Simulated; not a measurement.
The input, for the program:

```yaml
crystal:
  periodic: [false, false, false]
  atoms:
    - {symbol: Si, position_ang: [-0.012328, -0.478417, 0.017287]}
    - {symbol: O, position_ang: [-0.013161, 0.390254, -1.300409]}
    - {symbol: O, position_ang: [0.034803, 0.449564, 1.270064]}
basis:
  gaussian: {orbitals: cc-pVDZ}
magnetization: {spin_polarized: false, initial_magnetization: 2}
correlation: {method: bccd_t, electrons: outside_noble_gas}
```

```sh
$ dft run in.yaml --threads 1 --pin off --events-out ev --progress --plain --max-ram 2393MiB
```

Task: Roughly how long does this take on 1 thread of Arm Neoverse V2, shared host, and how much host memory?

Result: 12 s wall and 0.14 GiB.

```
443 factors; integrals over basis functions are off by at most 3.6e-4 eV
mean field evaluation 1: about -11930.2472 eV, gradient 3.3e1 eV
mean field evaluation 2: about -11930.2937 eV, gradient 3.3e1 eV
mean field evaluation 4: about -11933.3478 eV, gradient 3.4e0 eV
mean field evaluation 8: about -11934.0195 eV, gradient 2.1e0 eV
mean field evaluation 16: about -11934.0358 eV, gradient 3.1e0 eV
mean field evaluation 32: about -11930.2456 eV, gradient 3.3e1 eV
mean field evaluation 64: about -11933.9079 eV, gradient 2.5e0 eV
mean field evaluation 96: about -11933.7079 eV, gradient 4.4e-1 eV
mean field evaluation 128: about -11932.9567 eV, gradient 3.1e0 eV
mean field evaluation 160: about -11932.5566 eV, gradient 9.2e0 eV
...
mean field -11934.41329480 eV, -438.5815991480 hartree, gradient 1.9e-6 eV, S^2 2.000000; 14 other end points of the search recorded, 0 dependent functions left out
...
determinant -11934.41329480 eV, -438.5815991480 hartree, with singles and doubles -11946.06108854 eV, -439.0096476727 hartree
determinant -11934.07916913 eV, -438.5693202561 hartree, with singles and doubles -11945.90820752 eV, -439.0040293989 hartree
determinant -11934.07150096 eV, -438.5690384560 hartree, with singles and doubles -11945.95265822 eV, -439.0056629322 hartree
determinant -11933.67404369 eV, -438.5544321709 hartree, with singles and doubles -11945.39166385 eV, -438.9850467692 hartree
determinant -11933.65051300 eV, -438.5535674338 hartree, with singles and doubles -11945.16351068 eV, -438.9766622948 hartree
determinant -11933.60367720 eV, -438.5518462501 hartree, with singles and doubles -11945.02403325 eV, -438.9715365939 hartree
determinant -11932.65529577 eV, -438.5169938753 hartree, with singles and doubles -11943.11188532 eV, -438.9012664537 hartree
determinant -11934.41329480 eV, -438.5815991480 hartree, with singles and doubles -11946.09096234 eV, -439.0107455148 hartree
determinant -11934.07916913 eV, -438.5693202561 hartree, with singles and doubles -11946.01511152 eV, -439.0079580486 hartree
determinant -11934.07150096 eV, -438.5690384560 hartree, with singles and doubles -11946.03763226 eV, -439.0087856704 hartree
...
7 core orbitals not correlated: weight in the atoms' cores, before any rotation towards them, 1.000 or more for the frozen orbitals, at most 0.000 for the correlated occupied ones
reference -11934.07916913 eV, -438.5693202561 hartree; 9, 7 occupied and 30, 32 virtual orbitals, 443 factors
second order -11.21827836 eV of doubles, -0.15811633 eV of singles
...
cycle  16  -11.91850547 eV  change   -1.1e-4 eV  update   1.2e-4
cycle  17  -11.91834338 eV  change    1.6e-4 eV  update   8.9e-5
cycle  18  -11.91834511 eV  change   -1.7e-6 eV  update   6.0e-5
cycle  19  -11.91830804 eV  change    3.7e-5 eV  update   4.6e-5
cycle  20  -11.91828544 eV  change    2.3e-5 eV  update   3.1e-5
cycle  21  -11.91827334 eV  change    1.2e-5 eV  update   2.0e-5
cycle  22  -11.91827517 eV  change   -1.8e-6 eV  update   1.4e-5
cycle  23  -11.91826290 eV  change    1.2e-5 eV  update   1.1e-5
cycle  24  -11.91825828 eV  change    4.6e-6 eV  update   6.7e-6
cycle  25  -11.91825265 eV  change    5.6e-6 eV  update   4.2e-6
perturbative correction -0.56915794 eV, -0.0209161685 hartree
Total energy: -11946.56657972 eV, -439.0282241309 hartree
```

The determinant lies 0.33 eV above the lowest one of its kind in the log. The singles that turn the determinant into the Brueckner one have T1 = 0.112.
